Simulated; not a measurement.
Gas-phase electronic energies from the program, PBE0-D4/def2-TZVP geometries. CBS: MP2 limit from def2 TZ/QZ plus the TZ coupled-cluster correction, frozen cores. This one scheme is used for every species. Functionals use def2-TZVPP. Open shells (•) are unrestricted, without spin–orbit coupling. One conformer a species, not always the lowest.

Reaction (homolysis of the C–C bond): `CCSC` → `[CH3]`• + `[CH2]SC`•

```json
{"level": "LDA (SPW92)", "ΔE (eV)": "4.39", "difference from CCSD(T)/CBS": "0.53"}
{"level": "revPBE-D4", "ΔE (eV)": "3.65", "difference from CCSD(T)/CBS": "-0.21"}
{"level": "B97M-V", "ΔE (eV)": "3.71", "difference from CCSD(T)/CBS": "-0.15"}
{"level": "r2SCAN0-D4", "ΔE (eV)": "3.48", "difference from CCSD(T)/CBS": "-0.38"}
{"level": "ωB97M-V", "ΔE (eV)": "3.84", "difference from CCSD(T)/CBS": "-0.02"}
{"level": "PBE", "ΔE (eV)": "3.66", "difference from CCSD(T)/CBS": "-0.20"}
{"level": "revPBE", "ΔE (eV)": "3.41", "difference from CCSD(T)/CBS": "-0.45"}
{"level": "r2SCAN", "ΔE (eV)": "3.43", "difference from CCSD(T)/CBS": "-0.43"}
{"level": "r2SCAN0", "ΔE (eV)": "3.45", "difference from CCSD(T)/CBS": "-0.41"}
{"level": "MP2/def2-SVP", "ΔE (eV)": "4.06", "difference from CCSD(T)/CBS": "0.20"}
{"level": "HF/def2-TZVPP", "ΔE (eV)": "2.60", "difference from CCSD(T)/CBS": "-1.26"}
{"level": "CCSD/def2-TZVPP", "ΔE (eV)": "3.68", "difference from CCSD(T)/CBS": "-0.18"}
{"level": "HF/def2-QZVPP", "ΔE (eV)": "2.59", "difference from CCSD(T)/CBS": "-1.27"}
{"level": "HF/CBS(def2)", "ΔE (eV)": "2.59", "difference from CCSD(T)/CBS": "-1.27"}
{"level": "MP2/CBS(def2)", "ΔE (eV)": "4.09", "difference from CCSD(T)/CBS": "0.23"}
{"level": "CCSD/CBS(def2)", "ΔE (eV)": "3.76", "difference from CCSD(T)/CBS": "-0.10"}
{"level": "CCSD(T)/CBS", "ΔE (eV)": "3.86", "difference from CCSD(T)/CBS": "0"}
```

Largest T1 diagnostic among the species: 0.018.

In def2-TZVPP, CCSD(T) changes the Hartree–Fock value by +1.18 eV (the triples alone add +0.10 eV) and MP2 changes it by +1.41 eV; breaking electron pairs costs correlation energy, which Hartree–Fock lacks. Leaving LDA and LC-ωPBE aside and taking each functional with its dispersion term where it has one, the values, not all of them listed here, spread over 0.40 eV, from r2SCAN-D4 to ωB97X-V. LDA lies +0.73 eV from PBE without D4, its usual overbinding. From BLYP to BHLYP (50 % exact exchange), in def2-TZVPP and without D4, ΔE moves by +0.10 eV.

CCSD(T)/CBS has its own doubt, a few kJ/mol and more with outer-core shells, so smaller differences from it don't rank the levels.

Wall times of runs on species here (4 to 12 atoms): revPBE-D4/def2-TZVPP single point (3 runs), 0.4 to 2.5 s each; CCSD(T)/def2-SVP single point (3 runs), 0.4 to 3.4 s each; PBE0-D4/def2-TZVPP single point (3 runs), 0.35 to 6 s each; wB97X-V/def2-TZVPP single point (3 runs), 1.1 to 10 s each; MP2/def2-QZVPP single point (2 runs), 16 to 17 s each; PBE0-D4/def2-TZVP vibrational analysis (3 runs), 3.1 s to 2.1 min each. They ran on 2 to 4 threads of Intel Xeon Platinum 8175M (where recorded). Some hosts were shared, and the program was a development build.
